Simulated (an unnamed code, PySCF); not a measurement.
The pair A = HF (SMILES F) (first 2 atoms), B = HF (SMILES F); geometry from B3LYP-D3(BJ)/def2-TZVP.
(charge 0, multiplicity 1):
```xyz
4

F     -0.0019    -0.0457     0.2412
H     -0.5306    -0.7020    -0.1468
F     -0.1421    -0.3361     2.9375
H      0.0030    -0.1143     2.0442
```

Correlated levels freeze the cores. CBS: X⁻³ extrapolation of the correlation energy, Hartree–Fock from the larger set.

The values were computed with the unnamed code with Gaussian orbitals; PySCF for the dispersion terms. Values without a source in brackets are computed.

The monomers are drawn apart, rigid, along the line of their centres of mass. Counterpoise-corrected interaction energies (kcal/mol):

| level | R = 3.406 Å | R = 4.128 Å |
|---|---|---|
| PBE/def2-TZVPPD | -2.6712 | -1.2527 |
| PBE-D3(BJ)/def2-TZVPPD | -2.8246 | -1.3279 |
| wB97M-V/def2-TZVPPD | -2.6618 | -1.2812 |
| CCSD(T)/CBS(aug-cc-pVTZ, aug-cc-pVQZ) | -2.6923 | -1.2917 |

### Question
R is the distance of the centres of mass. Find the local exponent m of E ∝ R⁻ᵐ between the two points.

### Answer

m = ln(E₁/E₂)/ln(R₂/R₁): PBE/def2-TZVPPD 3.9; PBE-D3(BJ)/def2-TZVPPD 3.9; wB97M-V/def2-TZVPPD 3.8; CCSD(T)/CBS(aug-cc-pVTZ, aug-cc-pVQZ) 3.8. For scale, two fixed dipoles give m = 3, dipole and quadrupole 4, quadrupoles 5, and dispersion or dipole-induced dipole 6 at long range; at these distances several terms mix, and what is left of overlap and damping shifts m, so it need not match one of them.
